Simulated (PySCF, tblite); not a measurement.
Complex of aluminium trifluoride and dimethyl ether

A gas-phase complex of aluminium trifluoride and dimethyl ether; neutral, singlet. The structure comes from a short search (6 tight-binding starts) and was relaxed by PBE0-D3(BJ)/def2-SVPD; another way of binding may lie lower. No frequency run checks that it is a minimum.

| part | name | SMILES | atoms | charge | multiplicity |
| --- | --- | --- | --- | --- | --- |
| 1 | aluminium trifluoride | [F][Al]([F])[F] | 1–4 | 0 | 1 |
| 2 | dimethyl ether | COC | 5–13 | 0 | 1 |

| atom | part | x (Å) | y (Å) | z (Å) |
| --- | --- | --- | --- | --- |
| F1 | 1 | 0.250 | 1.666 | 0.077 |
| Al2 | 1 | -0.459 | 0.242 | -0.452 |
| F3 | 1 | -0.420 | -0.147 | -2.083 |
| F4 | 1 | -0.351 | -1.064 | 0.598 |
| C5 | 2 | -3.288 | -0.098 | -0.895 |
| O6 | 2 | -2.293 | 0.723 | -0.280 |
| C7 | 2 | -2.723 | 1.402 | 0.901 |
| H8 | 2 | -2.836 | -0.524 | -1.796 |
| H9 | 2 | -4.148 | 0.530 | -1.162 |
| H10 | 2 | -3.592 | -0.895 | -0.203 |
| H11 | 2 | -1.877 | 2.004 | 1.249 |
| H12 | 2 | -3.015 | 0.669 | 1.666 |
| H13 | 2 | -3.571 | 2.052 | 0.648 |

```
 contact  kind (by geometry)  distance (Å)  angle (°)
Al2···O6                bond         1.904          -
```

The parts are joined by the bond Al2–O6, so these are energies of forming such bonds; deforming the relaxed parts to their shape in the adduct costs 7.4 kcal/mol, which the interaction energies leave out.

Interaction energies are complex less parts, with the parts frozen as they stand in it; counterpoise-corrected, in kcal/mol (PySCF).

Q: How strongly do the parts interact, level by level?

A: 
| level | interaction | superposition error removed |
| --- | --- | --- |
| wB97M-D3(BJ)/def2-SVPD | -44.76 | -2.51 |
| PBE0-D3(BJ)/def2-SVPD | -44.93 | -2.55 |

Q: What holds them together? Decompose the wB97M-D3(BJ)/def2-SVPD energy: frozen parts, their antisymmetrised product, then relaxation.

A: electrostatic -60.4, Pauli repulsion +50.9, orbital relaxation -34.8, dispersion correction -2.9 kcal/mol, which sum to the value before the counterpoise correction; the Pauli term holds the exchange-correlation of the frozen density too. Of the attraction, 62 % is electrostatic, 35 % is orbital relaxation, 3 % is dispersion correction.

The parts were also relaxed and run alone, at the levels used for the complex: shieldings by PBE0/pcSseg-1; core levels by delta-SCF with SCAN, pcX-2 on the ionised atom and pcseg-1 elsewhere, spin-free X2C (2p3/2 is the spin-free 2p value less a third of a first-order spin-orbit splitting).

Values alone: shielding of Al2 (ppm): 507.4; shielding of O6 (ppm): 333.9; F1 1s core level (eV): 693.00; Al2 2p3/2 core level (eV): 83.70; O6 1s core level (eV): 538.54.

Q: What does binding change?

A: 
```tsv
property	alone	in the complex	change
shielding of Al2 (ppm)	507.4	521.0	+13.6
shielding of O6 (ppm)	333.9	329.0	-4.9
F1 1s core level (eV)	693.00	691.44	-1.56
Al2 2p3/2 core level (eV)	83.70	81.47	-2.24
O6 1s core level (eV)	538.54	541.27	+2.73
```

Timing: 5 timed runs behind this (inputs of 13 atoms) took 9.7 to 72 s of wall time each (median 29 s), on one thread of Arm Neoverse V2. For example: PBE0/pcSseg-1 NMR shielding in PySCF, 20 s. The hosts were shared, so the times are rough.
